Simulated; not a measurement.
Task: Name a neutral molecule of C, N, S and H with HOMO energy (ωB97M-V/def2-TZVPP) between -8.40 and -8.10 eV and size of the dipole moment (B3LYP/def2-TZVPP) between 4.65 and 4.95 D (PBE0-D4/def2-TZVP geometry).

Result: `N/C=N/C(=S)S` (-8.35 eV, 4.83 D); `NC(N)=S` (-8.20 eV, 4.93 D); `CNC(C)=S` (-8.10 eV, 4.93 D). Other molecules can fit too; these were computed, each in one conformer that needn't be the lowest.

B3LYP here is the variant with VWN-RPA as its local correlation; programs differ in this.

Wall-clock times of runs on species here: PBE0-D4/def2-TZVP vibrational analysis (2 runs), 97 s to 3.3 min each. They ran on 2 to 4 threads of Arm Neoverse V1 (where recorded). Some shared hosts; development build.
